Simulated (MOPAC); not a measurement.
**PM7 run of C4H8O (ethyl vinyl ether)**

What is the vertical ionisation energy of C4H8O (ethyl vinyl ether) at PM7? 

The results are computed with MOPAC 23.2.5.

### 1 The system as given

The species is C4H8O (13 atoms), meant as a singlet with charge 0. As SMILES, `C=COCC`. Geometry: optimised at PM7. This is one conformer, not always the lowest.

Bond lengths: C1–C2 1.334 Å, C2–O3 1.350 Å, O3–C4 1.433 Å, C4–C5 1.522 Å, C1–H6 1.076 Å, C1–H7 1.073 Å, C2–H8 1.090 Å, C4–H9 1.104 Å, C4–H10 1.104 Å, C5–H11 1.098 Å, C5–H12 1.098 Å, C5–H13 1.095 Å. Some angles: C1–C2–O3 127.7°, C2–O3–C4 117.6°, O3–C4–C5 103.7°, C1–C2–H8 126.7°, O3–C2–H8 105.5°, C2–C1–H6 122.7°, C2–C1–H7 125.2°, O3–C4–H9 109.0°, O3–C4–H10 109.0°, C5–C4–H9 112.5°.

### 2 Vibrational wavenumbers at PM7

File c4h8o.mop:

```
THERMO(298,398,100) FORCE PM7 AUX(PRECISION=9) THREADS=1


C     -1.481198 +1    -0.033116 +1     1.674503 +1
C     -0.794377 +1    -0.996849 +1     1.058665 +1
O      0.089939 +1    -0.864313 +1     0.046896 +1
C      0.341855 +1     0.457489 +1    -0.445621 +1
C      1.363365 +1     0.241513 +1    -1.552906 +1
H     -2.169436 +1    -0.232515 +1     2.477437 +1
H     -1.423621 +1     1.012623 +1     1.443185 +1
H     -0.833949 +1    -2.065157 +1     1.273284 +1
H     -0.603288 +1     0.886533 +1    -0.821024 +1
H      0.736498 +1     1.077968 +1     0.377528 +1
H      2.274143 +1    -0.234556 +1    -1.165653 +1
H      0.967218 +1    -0.419464 +1    -2.335385 +1
H      1.647901 +1     1.189981 +1    -2.020705 +1
```

Command:

```
mopac c4h8o.mop
```

c4h8o.out:

```text
MOPAC v23.2.5
PM7 CALCULATION RESULTS

 *  PM7        - The PM7 Hamiltonian to be used
 *  FORCE      - FORCE CALCULATION SPECIFIED
 *  THREADS=1  - MULTI-THREADING NOT USED
 *  AUX        - OUTPUT AUXILIARY INFORMATION
 *  THERMO     - THERMODYNAMIC QUANTITIES TO BE CALCULATED
THERMO(298,398,100) FORCE PM7 AUX(PRECISION=9) THREADS=1

   ATOM   CHEMICAL          X               Y               Z
  NUMBER   SYMBOL      (ANGSTROMS)     (ANGSTROMS)     (ANGSTROMS)

     1       C         -1.48119800  *  -0.03311600  *   1.67450300  *
     2       C         -0.79437700  *  -0.99684900  *   1.05866500  *
     3       O          0.08993900  *  -0.86431300  *   0.04689600  *
[... 9 lines of this table left out ...]
    13       H          1.64790100  *   1.18998100  *  -2.02070500  *

          CARTESIAN COORDINATES

    NO.       ATOM           X           Y           Z

     1         C         -1.4812     -0.0331      1.6745
     2         C         -0.7944     -0.9968      1.0587
     3         O          0.0899     -0.8643      0.0469
[... 9 lines of this table left out ...]
    13         H          1.6479      1.1900     -2.0207

           Empirical Formula: C4 H8 O  =    13 atoms

      MOLECULAR POINT GROUP   :   Cs

      RHF CALCULATION, NO. OF DOUBLY OCCUPIED LEVELS = 15

          HEAT OF FORMATION =     -35.774283 KCALS/MOLE

          CARTESIAN COORDINATE DERIVATIVES

   NUMBER  ATOM         X            Y            Z

     1       C      0.000520     0.000777     0.002212
     2       C      0.001140     0.000577    -0.003080
     3       O     -0.004807    -0.000238    -0.000226
[... 9 lines of this table left out ...]
    13       H      0.001269     0.000527     0.002468

 DIPOLE           X         Y         Z       TOTAL
 POINT-CHG.    -0.305     0.972     0.001     1.019
 HYBRID         0.170     0.071     0.000     0.184
 SUM           -0.135     1.044     0.001     1.052

          GRADIENT NORM =   0.00931

          MOLECULAR WEIGHT =   72.11

          ROTATIONAL CONSTANTS IN CM(-1)

          A =    0.54894509   B =    0.09430463   C =    0.08302731

           PRINCIPAL MOMENTS OF INERTIA IN UNITS OF 10**(-40)*GRAM-CM**2

          A =       50.9937   B =      296.8333   C =      337.1511

          ORIENTATION OF MOLECULE IN FORCE CALCULATION

    NO.       ATOM         X         Y         Z

     1          C      -1.5871   -1.3896   -0.0005
     2          C      -0.2530   -1.3896   -0.0005
     3          O       0.5736   -0.3219   -0.0005
[... 9 lines of this table left out ...]
    13          H       0.8461    2.9717    0.0029

    FIRST DERIVATIVES WILL BE USED IN THE CALCULATION OF SECOND DERIVATIVES

          ESTIMATED TIME TO COMPLETE CALCULATION =        0.61 SECONDS

    FOR POINT-GROUP Cs   THERE ARE   2 UNIQUE SYMMETRY FUNCTIONS.

[... 67 lines left out ...]
          HEAT OF FORMATION =     -35.774283 KCALS/MOLE
[... 91 lines left out ...]
           MASS-WEIGHTED COORDINATE ANALYSIS (NORMAL COORDINATES)
[... 91 lines left out ...]
 TRANSITION DIPOLE   0.0474         O  3 -- C  4         +11.5% (507.9%)      0.0%
[... 8 lines left out ...]
 TRANSITION DIPOLE   0.0515         C  5 -- H 11         +25.7% (428.6%)      0.3%
[... 7 lines left out ...]
 TRANSITION DIPOLE   0.4107         O  3 -- C  4         +15.3% (149.1%)      0.0%
[... 7 lines left out ...]
 TRANSITION DIPOLE   0.1845         C  1 -- C  2         +14.4% (216.7%)      0.0%
[... 7 lines left out ...]
 TRANSITION DIPOLE   0.1300         C  1 -- H  7         +10.1% (133.5%)     13.9%
[... 7 lines left out ...]
 TRANSITION DIPOLE   0.0894         C  1 -- H  7         +29.4% ( 70.5%)      0.0%
[... 7 lines left out ...]
 TRANSITION DIPOLE   0.1675         C  1 -- C  2         +18.7% ( 99.4%)      0.2%
[... 7 lines left out ...]
 TRANSITION DIPOLE   0.4282         C  4 -- H 10         +27.2% ( 75.1%)      9.7%
[... 7 lines left out ...]
 TRANSITION DIPOLE   0.1426         O  3 -- C  4         +17.9% ( 66.7%)     82.7%
[... 7 lines left out ...]
 TRANSITION DIPOLE   0.3324         C  1 -- C  2          +7.1% ( 27.2%)      0.0%
[... 7 lines left out ...]
 TRANSITION DIPOLE   0.3885         C  1 -- H  7         +27.6% ( 72.8%)      7.3%
[... 7 lines left out ...]
 TRANSITION DIPOLE   1.0776         C  1 -- H  6         +42.8% ( 65.1%)      0.0%
[... 7 lines left out ...]
 TRANSITION DIPOLE   0.3203         C  4 -- H 10         +24.0% ( 62.4%)     15.5%
[... 7 lines left out ...]
 TRANSITION DIPOLE   0.6942         C  4 -- C  5         +15.2% ( 52.2%)      0.8%
[... 7 lines left out ...]
 TRANSITION DIPOLE   1.2462         O  3 -- C  4         +14.8% ( 64.9%)     22.0%
[... 7 lines left out ...]
 TRANSITION DIPOLE   0.2024         C  4 -- H 10         +30.0% ( 60.3%)      4.0%
[... 7 lines left out ...]
 TRANSITION DIPOLE   2.0216         O  3 -- C  4         +17.0% ( 54.6%)     92.7%
[... 7 lines left out ...]
 TRANSITION DIPOLE   0.5356         C  5 -- H 12         +22.4% ( 40.5%)      8.3%
[... 7 lines left out ...]
 TRANSITION DIPOLE   0.5460         C  5 -- H 11         +31.6% ( 51.7%)      1.0%
[... 7 lines left out ...]
 TRANSITION DIPOLE   0.0099         O  3 -- C  4         +11.1% ( 35.0%)     99.9%
[... 7 lines left out ...]
 TRANSITION DIPOLE   0.1101         C  4 -- H  9         +38.3% ( 60.6%)      0.4%
[... 5 lines left out ...]
 VIBRATION         22   12A'          ATOM PAIR      ENERGY CONTRIBUTION    RADIAL
 FREQUENCY          1341.78         C  4 -- H 10         +31.0% ( 57.6%)      1.9%
 TRANSITION DIPOLE   0.2582         C  4 -- H  9         +31.0% ( 57.6%)      1.9%
 TRAVEL (Ang.)       0.3829         C  4 -- C  5          +7.8% ( 28.8%)     99.9%
 REDUCED MASS        0.3427         O  3 -- C  4          +6.7% ( 26.8%)     10.2%
 EFFECTIVE MASS      2.4506
 FORCE CONSTANT      0.3635

 VIBRATION         23   13A'          ATOM PAIR      ENERGY CONTRIBUTION    RADIAL
 FREQUENCY          1383.97         C  1 -- H  6         +35.8% ( 61.1%)      0.4%
 TRANSITION DIPOLE   0.3318         C  1 -- H  7         +29.8% ( 55.8%)      3.1%
 TRAVEL (Ang.)       0.3389         C  2 -- O  3         +11.0% ( 33.9%)    100.0%
 REDUCED MASS        0.4242         C  2 -- H  8          +8.8% ( 30.2%)      2.1%
 EFFECTIVE MASS      2.8943
 FORCE CONSTANT      0.4787

 VIBRATION         24   14A'          ATOM PAIR      ENERGY CONTRIBUTION    RADIAL
 FREQUENCY          1394.60         C  5 -- H 13         +25.4% ( 50.1%)      0.9%
 TRANSITION DIPOLE   0.7284         C  5 -- H 12         +24.2% ( 48.9%)      1.4%
 TRAVEL (Ang.)       0.3740         C  5 -- H 11         +24.2% ( 48.9%)      1.3%
 REDUCED MASS        0.3456         C  4 -- H  9          +8.2% ( 28.5%)      0.7%
 EFFECTIVE MASS      2.1384
 FORCE CONSTANT      0.3960

 VIBRATION         25   15A'          ATOM PAIR      ENERGY CONTRIBUTION    RADIAL
 FREQUENCY          1840.31         C  1 -- C  2         +45.2% ( 99.0%)     99.3%
 TRANSITION DIPOLE   3.4205         C  2 -- O  3         +17.6% ( 61.8%)     58.7%
 TRAVEL (Ang.)       0.0809         C  2 -- H  8         +16.1% ( 59.1%)      9.5%
 REDUCED MASS        5.5923         C  1 -- H  7         +10.4% ( 47.6%)     19.1%
 EFFECTIVE MASS     11.9007         C  1 -- H  6         +10.4% ( 47.6%)     20.0%
 FORCE CONSTANT     11.1589

 VIBRATION         26   11A"          ATOM PAIR      ENERGY CONTRIBUTION    RADIAL
 FREQUENCY          2643.20         C  4 -- H 10         +42.2% ( 67.4%)     98.2%
 TRANSITION DIPOLE   0.1652         C  4 -- H  9         +42.2% ( 67.4%)     98.3%
 TRAVEL (Ang.)       0.2588         C  5 -- H 11          +6.9% ( 27.2%)     98.1%
 REDUCED MASS        0.3808         C  5 -- H 12          +6.9% ( 27.2%)     98.1%
 EFFECTIVE MASS      1.4420
 FORCE CONSTANT      1.5676

 VIBRATION         27   12A"          ATOM PAIR      ENERGY CONTRIBUTION    RADIAL
 FREQUENCY          2679.57         C  5 -- H 11         +42.4% ( 67.0%)     97.8%
 TRANSITION DIPOLE   0.8310         C  5 -- H 12         +42.4% ( 67.0%)     97.8%
 TRAVEL (Ang.)       0.2565         C  4 -- H 10          +6.7% ( 26.6%)     97.9%
 REDUCED MASS        0.3826         C  4 -- H  9          +6.7% ( 26.6%)     98.0%
 EFFECTIVE MASS      1.4687
 FORCE CONSTANT      1.6185

 VIBRATION         28   16A'          ATOM PAIR      ENERGY CONTRIBUTION    RADIAL
 FREQUENCY          2679.99         C  5 -- H 13         +62.4% ( 81.5%)     99.6%
 TRANSITION DIPOLE   0.6117         C  5 -- H 12         +16.9% ( 42.4%)     86.4%
 TRAVEL (Ang.)       0.2331         C  5 -- H 11         +16.9% ( 42.4%)     86.5%
 REDUCED MASS        0.4631         C  4 -- H  9          +1.4% ( 12.0%)     98.4%
 EFFECTIVE MASS      1.4506
 FORCE CONSTANT      1.9596

 VIBRATION         29   17A'          ATOM PAIR      ENERGY CONTRIBUTION    RADIAL
 FREQUENCY          2713.84         C  4 -- H  9         +47.6% ( 67.9%)     96.6%
 TRANSITION DIPOLE   0.3061         C  4 -- H 10         +47.6% ( 67.9%)     96.7%
 TRAVEL (Ang.)       0.2354         C  5 -- H 13          +3.7% ( 19.0%)     98.9%
 REDUCED MASS        0.4485         C  4 -- C  5          +0.5% (  6.9%)     61.0%
 EFFECTIVE MASS      1.2208
 FORCE CONSTANT      1.9462

 VIBRATION         30   18A'          ATOM PAIR      ENERGY CONTRIBUTION    RADIAL
 FREQUENCY          2719.32         C  2 -- H  8         +54.3% ( 75.5%)     99.9%
 TRANSITION DIPOLE   0.3545         C  1 -- H  7         +22.7% ( 48.8%)     98.8%
 TRAVEL (Ang.)       0.2510         C  1 -- H  6         +20.9% ( 46.9%)     98.2%
 REDUCED MASS        0.3937         C  1 -- C  2          +1.4% ( 12.0%)     20.4%
 EFFECTIVE MASS      1.4437
 FORCE CONSTANT      1.7152

 VIBRATION         31   19A'          ATOM PAIR      ENERGY CONTRIBUTION    RADIAL
 FREQUENCY          2741.90         C  2 -- H  8         +41.0% ( 65.2%)    100.0%
 TRANSITION DIPOLE   0.9447         C  1 -- H  6         +31.9% ( 57.5%)     98.9%
 TRAVEL (Ang.)       0.2691         C  1 -- H  7         +25.3% ( 51.2%)     97.8%
 REDUCED MASS        0.3397         C  1 -- C  2          +1.1% ( 10.7%)     69.2%
 EFFECTIVE MASS      1.4871
 FORCE CONSTANT      1.5045

 VIBRATION         32   20A'          ATOM PAIR      ENERGY CONTRIBUTION    RADIAL
 FREQUENCY          2782.68         C  5 -- H 11         +33.1% ( 55.3%)     95.4%
 TRANSITION DIPOLE   0.5030         C  5 -- H 12         +33.1% ( 55.3%)     95.5%
 TRAVEL (Ang.)       0.2748         C  5 -- H 13         +32.5% ( 54.8%)     95.3%
 REDUCED MASS        0.3210         C  4 -- H  9          +0.4% (  6.0%)     73.3%
 EFFECTIVE MASS      1.1413
 FORCE CONSTANT      1.4644

 VIBRATION         33   21A'          ATOM PAIR      ENERGY CONTRIBUTION    RADIAL
 FREQUENCY          2805.24         C  1 -- H  7         +51.9% ( 71.2%)     95.6%
 TRANSITION DIPOLE   0.9432         C  1 -- H  6         +46.7% ( 67.6%)     94.5%
 TRAVEL (Ang.)       0.2231         C  1 -- C  2          +1.1% ( 10.4%)    100.0%
 REDUCED MASS        0.4830         C  2 -- H  8          +0.2% (  4.0%)     84.5%
 EFFECTIVE MASS      1.3159
 FORCE CONSTANT      2.2395

      SYMMETRY NUMBER FOR POINT-GROUP Cs  =  1

          SYSTEM IS A GROUND STATE

          MOLECULE IS NOT LINEAR

          THERE ARE 33 GENUINE VIBRATIONS IN THIS SYSTEM
          THIS THERMODYNAMICS CALCULATION IS LIMITED TO
          MOLECULES WHICH HAVE NO INTERNAL ROTATIONS

                    CALCULATED THERMODYNAMIC PROPERTIES
                                          *
   TEMP. (K)   PARTITION FUNCTION   H.O.F.    ENTHALPY  HEAT CAPACITY ENTROPY
                                   KCAL/MOL   CAL/MOLE    CAL/K/MOL  CAL/K/MOL

 298.00  VIB.     0.2582D+02                  2244.7565    15.3041    13.9938
         ROT.     0.8059D+05                   888.2803     2.9808    25.4304
         INT.     0.2081D+07                  3133.0368    18.2849    39.4243
[... 13 lines of this table left out ...]
         TOT.                      -33.133    7254.4283    29.5699    85.7628

   *: NOTE: HEATS OF FORMATION ARE RELATIVE TO THE
            ELEMENTS IN THEIR STANDARD STATE AT 298K
              (=  Standard Enthalpy of Formation).

            Hvib:  Zero-point energy is not included.
                   frequencies of less than zero cm-1 are not included.
            Hrot = (3/2)RT
            Htra = (3/2)RT + pV = (5/2)RT

            Heat capacity is Cp, not Cv

           FORCE CONSTANT IN CARTESIAN COORDINATES (Millidynes/A)

    ATOM   CHEMICAL       X               Y               Z
   NUMBER   SYMBOL  FORCE CONSTANT  FORCE CONSTANT  FORCE CONSTANT

      1       C       14.326368        6.570747        2.054698
      2       C       15.417132        8.253653        2.041095
      3       O        5.713582        8.934922        0.746528
[... 9 lines of this table left out ...]
     13       H        0.961564        3.886224        0.545262

 *                    *
 * JOB ENDED NORMALLY *
 *                    *

 TOTAL JOB TIME:             0.21 SECONDS

 == MOPAC DONE ==
```

Wall time 0.22 s (1 thread of Arm Neoverse N1, shared host).

(Continued in part 2 of 2.)
